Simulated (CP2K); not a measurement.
# C2H7P (dimethylphosphine): BLYP-D3(BJ)/DZVP-MOLOPT-SR-GTH (core potential)

Aim: the energy change on altering one bond length of C2H7P (dimethylphosphine) at BLYP-D3(BJ)/DZVP-MOLOPT-SR-GTH (core potential), from 2 runs. 

Program for the calculation: CP2K 2026.2.

1 further run of the same task is left out (set aside as unsound or not needed).

## Step 1: The molecule

The species is C2H7P (10 atoms), meant as a singlet with charge 0. As SMILES, `CPC`. The coordinates come from a PBE0-D4/def2-TZVP relaxation.

Bond lengths: C1–P2 1.844 Å, P2–C3 1.844 Å, C1–H4 1.092 Å, C1–H5 1.092 Å, C1–H6 1.092 Å, P2–H7 1.422 Å, C3–H8 1.092 Å, C3–H9 1.092 Å, C3–H10 1.092 Å. Some angles: C1–P2–C3 100.2°, C1–P2–H7 97.1°, C3–P2–H7 97.1°, P2–C1–H4 113.1°, P2–C1–H5 109.3°, P2–C1–H6 108.8°, P2–C3–H8 108.8°, P2–C3–H9 109.3°, P2–C3–H10 113.1°, H4–C1–H5 109.1°.

## Step 2: The energy at BLYP-D3(BJ)/DZVP-MOLOPT-SR-GTH (core potential)

Input file gas.inp:

```
&GLOBAL
    PROJECT_NAME gas
    RUN_TYPE ENERGY
    PRINT_LEVEL MEDIUM
&END GLOBAL

&FORCE_EVAL
    METHOD Quickstep
    &DFT
        BASIS_SET_FILE_NAME BASIS_MOLOPT
        POTENTIAL_FILE_NAME GTH_POTENTIALS
        &QS
            METHOD GPW
            EPS_DEFAULT 1.0E-10
        &END QS
        &MGRID
            CUTOFF 400
            REL_CUTOFF 50
            NGRIDS 4
        &END MGRID
        &POISSON
            PERIODIC NONE
            POISSON_SOLVER MULTIPOLE
        &END POISSON
        &SCF
            SCF_GUESS ATOMIC
            EPS_SCF 1.0E-06
            MAX_SCF 50
            &OT
                MINIMIZER CG
                PRECONDITIONER FULL_ALL
            &END OT
            &OUTER_SCF
                EPS_SCF 1.0E-06
                MAX_SCF 5
            &END OUTER_SCF
        &END SCF
        &XC
            &XC_FUNCTIONAL BLYP
            &END XC_FUNCTIONAL
            &VDW_POTENTIAL
                POTENTIAL_TYPE PAIR_POTENTIAL
                &PAIR_POTENTIAL
                    TYPE DFTD3(BJ)
                    PARAMETER_FILE_NAME dftd3.dat
                    REFERENCE_FUNCTIONAL BLYP
                    R_CUTOFF 15
                &END PAIR_POTENTIAL
            &END VDW_POTENTIAL
        &END XC
        &PRINT
            &MOMENTS
                PERIODIC F
                REFERENCE COM
                MAX_MOMENT 1
            &END MOMENTS
            &MO_CUBES
                NLUMO 3
                NHOMO -1
                WRITE_CUBE F
            &END MO_CUBES
            &HIRSHFELD OFF
            &END HIRSHFELD
        &END PRINT
    &END DFT
    &SUBSYS
        &CELL
            ABC 10.4 9.8 10.7
            PERIODIC NONE
        &END CELL
        &COORD
            C     -0.939890     0.562750    -0.912230
            P      0.641740     0.851990    -0.010090
            C      0.649850    -0.610720     1.112180
            H     -1.045210    -0.461770    -1.274720
            H     -1.003490     1.248870    -1.759000
            H     -1.773550     0.787080    -0.243020
            H      1.509100     0.316840    -1.001430
            H     -0.090800    -0.454900     1.899770
            H      1.627440    -0.693200     1.591080
            H      0.424820    -1.546950     0.597430
        &END COORD
        &TOPOLOGY
            &CENTER_COORDINATES
            &END CENTER_COORDINATES
        &END TOPOLOGY
        &KIND C
            BASIS_SET DZVP-MOLOPT-SR-GTH-q4
            POTENTIAL GTH-BLYP-q4
        &END KIND
        &KIND P
            BASIS_SET DZVP-MOLOPT-SR-GTH-q5
            POTENTIAL GTH-BLYP-q5
        &END KIND
        &KIND H
            BASIS_SET DZVP-MOLOPT-SR-GTH-q1
            POTENTIAL GTH-BLYP-q1
        &END KIND
    &END SUBSYS
&END FORCE_EVAL
```

Run with:

```sh
$ OMP_NUM_THREADS=1 cp2k.psmp -i gas.inp -o gas.out
```

The log of the run:

```text
CP2K| version string:                                       CP2K version 2026.2
[...]
 GLOBAL| Method name                                                        CP2K
[...]
 GLOBAL| Run type                                                         ENERGY
[...]
 DFT| Spin restricted Kohn-Sham (RKS) calculation                            RKS
 DFT| Multiplicity                                                             1
[...]
 DFT| Charge                                                                   0
[...]
 FUNCTIONAL| BECKE88:
 FUNCTIONAL| LYP:
[...]
 QS| Method:                                                                 GPW
[...]
 QS| Density cutoff [a.u.]:                                                200.0
[...]
 QS| Relative density cutoff [a.u.]:                                        25.0
[...]
                             - Atoms:                                         10
[...]
                             - Spherical basis functions:                     74
[...]
 Number of electrons:                                                         20
[...]
     1 OT CG       0.15E+00    1.0     0.22522310       -19.8603042937 -1.99E+01
[...]
    22 OT CG       0.94E-01    1.1     0.00000057       -22.0414911755 -4.21E-11
  *** SCF run converged in    22 steps ***
[...]
  Overlap energy of the core charge distribution:               0.00000176653785
  Self energy of the core charge distribution:                -52.97615581441382
  Core Hamiltonian energy:                                     15.59115785567694
  Hartree energy:                                              22.97857364866510
  Exchange-correlation energy:                                 -7.62060477360654
  Dispersion energy:                                           -0.01446385840903
  Total energy:                                               -22.04149117554950
[...]
                     Mulliken Population Analysis
 #  Atom  Element  Kind  Atomic population                           Net charge
       1     C        1          4.324540                             -0.324540
       2     P        2          4.801628                              0.198372
       3     C        1          4.323791                             -0.323791
       4     H        3          0.932803                              0.067197
       5     H        3          0.931725                              0.068275
       6     H        3          0.929327                              0.070673
       7     H        3          0.962908                              0.037092
       8     H        3          0.929440                              0.070560
       9     H        3          0.931554                              0.068446
      10     H        3          0.932285                              0.067715
 # Total charge                             20.000000                 -0.000000
[...]
  Dipole moment [Debye]
    X= -0.4649898E+00 Y= -0.1064794E+01 Z= -0.2327477E+00  Total=      1.1849781
[...]
 HOMO - LUMO gap [eV] :    6.147765
 ENERGY| Total FORCE_EVAL ( QS ) energy [hartree]            -22.041491175549499
[...]
```

Run time: 37 s. Hardware: 1 thread of Arm Neoverse V1, shared host; peak memory 0.85 GiB.

## Step 3: The distorted shape, same level

Input file molecule.inp:

```
&GLOBAL
  PROJECT_NAME molecule
  RUN_TYPE ENERGY
  PRINT_LEVEL MEDIUM
&END GLOBAL

&FORCE_EVAL
  METHOD QS
  &DFT
    BASIS_SET_FILE_NAME BASIS_MOLOPT
    POTENTIAL_FILE_NAME GTH_POTENTIALS
    CHARGE 0
    MULTIPLICITY 1
    &QS
      METHOD GPW
      EPS_DEFAULT 1.0E-10
    &END QS
    &MGRID
      CUTOFF 400
      REL_CUTOFF 50
      NGRIDS 4
    &END MGRID
    &POISSON
      PERIODIC NONE
      POISSON_SOLVER MULTIPOLE
    &END POISSON
    &SCF
      SCF_GUESS ATOMIC
      EPS_SCF 1.0E-06
      MAX_SCF 50
      &OT ON
        MINIMIZER DIIS
        PRECONDITIONER FULL_SINGLE_INVERSE
      &END OT
      &OUTER_SCF
        EPS_SCF 1.0E-06
        MAX_SCF 10
      &END OUTER_SCF
    &END SCF
    &XC
      &XC_FUNCTIONAL BLYP
      &END XC_FUNCTIONAL
      &VDW_POTENTIAL
        POTENTIAL_TYPE PAIR_POTENTIAL
        &PAIR_POTENTIAL
          TYPE DFTD3(BJ)
          PARAMETER_FILE_NAME dftd3.dat
          REFERENCE_FUNCTIONAL BLYP
          R_CUTOFF 15
        &END PAIR_POTENTIAL
      &END VDW_POTENTIAL
    &END XC
    &PRINT
      &MOMENTS
        PERIODIC F
        REFERENCE COM
        MAX_MOMENT 1
      &END MOMENTS
      &MO_CUBES
        NLUMO 3
        NHOMO -1
        WRITE_CUBE F
      &END MO_CUBES
      &HIRSHFELD OFF
      &END HIRSHFELD
    &END PRINT
  &END DFT
  &SUBSYS
    &CELL
      ABC [angstrom] 11.4 9.8 10.7
      PERIODIC NONE
    &END CELL
    &COORD
      C      0.060505     0.293553    -1.715284
      P      1.642135     0.582793    -0.813144
      C      1.650245    -0.879917     0.309126
      H     -0.044815    -0.730967    -2.077774
      H     -0.003095     0.979673    -2.562054
      H     -1.773550     0.787080    -0.243020
      H      2.509495     0.047643    -1.804484
      H      0.909595    -0.724097     1.096716
      H      2.627835    -0.962397     0.788026
      H      1.425215    -1.816147    -0.205624
    &END COORD
    &TOPOLOGY
      &CENTER_COORDINATES
      &END CENTER_COORDINATES
    &END TOPOLOGY
    &KIND C
      BASIS_SET DZVP-MOLOPT-SR-GTH-q4
      POTENTIAL GTH-BLYP-q4
    &END KIND
    &KIND P
      BASIS_SET DZVP-MOLOPT-SR-GTH-q5
      POTENTIAL GTH-BLYP-q5
    &END KIND
    &KIND H
      BASIS_SET DZVP-MOLOPT-SR-GTH-q1
      POTENTIAL GTH-BLYP-q1
    &END KIND
  &END SUBSYS
&END FORCE_EVAL
```

Run with:

```sh
$ OMP_NUM_THREADS=1 cp2k.psmp -i molecule.inp -o molecule.out
```

The log of the run (excerpt; [...] marks lines left out):

```text
CP2K| version string:                                       CP2K version 2026.2
[...]
 GLOBAL| Method name                                                        CP2K
[...]
 GLOBAL| Run type                                                         ENERGY
[...]
 DFT| Spin restricted Kohn-Sham (RKS) calculation                            RKS
 DFT| Multiplicity                                                             1
[...]
 DFT| Charge                                                                   0
[...]
 FUNCTIONAL| BECKE88:
 FUNCTIONAL| LYP:
[...]
 QS| Method:                                                                 GPW
[...]
 QS| Density cutoff [a.u.]:                                                200.0
[...]
 QS| Relative density cutoff [a.u.]:                                        25.0
[...]
                             - Atoms:                                         10
[...]
                             - Spherical basis functions:                     74
[...]
 Number of electrons:                                                         20
[...]
     1 OT DIIS     0.80E-01    1.4     0.18929518       -19.8710605972 -1.99E+01
[...]
    35 OT DIIS     0.80E-01    1.4     0.00000081       -21.8519700729 -1.59E-10
  *** SCF run converged in    35 steps ***
[...]
  Overlap energy of the core charge distribution:               0.00000147983576
  Self energy of the core charge distribution:                -52.97615581441382
  Core Hamiltonian energy:                                     15.39062894805176
  Hartree energy:                                              23.22984930753264
  Exchange-correlation energy:                                 -7.48130033482148
  Dispersion energy:                                           -0.01499365910312
  Total energy:                                               -21.85197007291827
[...]
                     Mulliken Population Analysis
 #  Atom  Element  Kind  Atomic population                           Net charge
       1     C        1          4.280832                             -0.280832
       2     P        2          4.848356                              0.151644
       3     C        1          4.322133                             -0.322133
[...]
  Dipole moment [Debye]
    X= -0.5080797E+00 Y= -0.9983966E+00 Z= -0.5518511E-01  Total=      1.1215998
[...]
 HOMO - LUMO gap [eV] :    2.198580
 ENERGY| Total FORCE_EVAL ( QS ) energy [hartree]            -21.851970072918270
[...]
```

It took 53 s on 1 thread of Arm Neoverse V1, shared host; peak memory 0.96 GiB.

## Step 4: Results

Level: BLYP-D3(BJ)/DZVP-MOLOPT-SR-GTH (core potential).

| quantity | value |
| --- | --- |
| first shape: total energy | -22.04149 Eh |
| first shape: dipole moment | 1.18 D |
| first shape: HOMO energy | -5.25 eV |
| first shape: LUMO energy | 0.90 eV |
| first shape: HOMO–LUMO gap | 6.15 eV |
| first shape: dispersion energy | -37.97 kJ/mol |
| distorted shape: total energy | -21.85197 Eh |
| distorted shape: dipole moment | 1.12 D |
| distorted shape: HOMO energy | -5.15 eV |
| distorted shape: LUMO energy | -2.95 eV |
| distorted shape: HOMO–LUMO gap | 2.20 eV |
| distorted shape: dispersion energy | -39.37 kJ/mol |
| energy change with the C1–H6 bond stretched from 1.092 to 2.403 Å | 5.157 eV |

One bond (distorted shape) is far stretched, which a spin-restricted single reference describes badly; a broken-symmetry solution may lie lower. With the C1–H6 bond stretched from 1.092 to 2.403 Å the energy rises by 5.16 eV (119 kcal/mol). The first shape isn't relaxed at this level, so the change isn't measured from a minimum. A restricted reference can't describe the breaking bond well at this length.
